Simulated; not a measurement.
## A barrier at the coupled-cluster level

Start structure (C2H4O2, singlet), relaxed at PBE0-D4/def2-TZVP:

| atom | x (Å) | y (Å) | z (Å) |
| --- | --- | --- | --- |
| H1 | -0.2320 | -0.2213 | -2.2149 |
| O2 | 0.0895 | 0.2961 | -1.4633 |
| C3 | -0.2359 | -0.3972 | -0.3560 |
| C4 | 0.2119 | 0.3055 | 0.8855 |
| O5 | -0.8149 | -1.4474 | -0.4018 |
| H6 | 1.2937 | 0.4496 | 0.8584 |
| H7 | -0.2459 | 1.2952 | 0.9351 |
| H8 | -0.0665 | -0.2806 | 1.7571 |

The step: C₂H₄O₂ (CC(=O)O) → C₂H₄O₂ (CC(=O)O); bonds formed: H1–O5; bonds broken: H1–O2. Computed with an electronic-structure code (basis: def2-TZVPP and def2-QZVPP); correlated methods freeze the cores. Extrapolation: Hartree–Fock as exp(−7.88 √X), correlation as X^−2.97. Energies below are by CCSD(T) at an estimated basis limit (MP2 extrapolated from triple and quadruple zeta, plus CCSD(T) − MP2 in triple zeta).

(1) What are the electronic barrier and the energy of the step, from the start structure to the end structure? (An estimate is asked for; the value comes from the calculation.)

T1 diagnostic: at most 0.018.

Answers

(1) Computed: Barrier 146.3 kJ/mol; step energy 0.0 kJ/mol (both ends alike: a degenerate step); reverse barrier, their difference, 146.3 kJ/mol. Barrier and step energy count from the start structure, the reverse barrier from the end structure.

The saddle point: One imaginary mode of 1891i cm⁻¹.
| pair | start (Å) | saddle (Å) | end (Å) |
| --- | --- | --- | --- |
| H1–O5 | 2.27 | 1.29 | 0.97 |
| H1–O2 | 0.97 | 1.29 | 2.27 |

Zero-point energy (harmonic, PBE0-D4): ZPE is 162.9 kJ/mol at the start and 150.6 kJ/mol at the saddle, so the barrier goes from 146.3 to 134.0 kJ/mol.

For scale, one of the runs: CCSD(T)/def2-TZVPP, 180 basis functions (an equivalent command: `dft run in.yaml --threads 2`). The run took 48 s on 2 CPU threads (shared host), with 1.9 GiB of host memory at its peak.
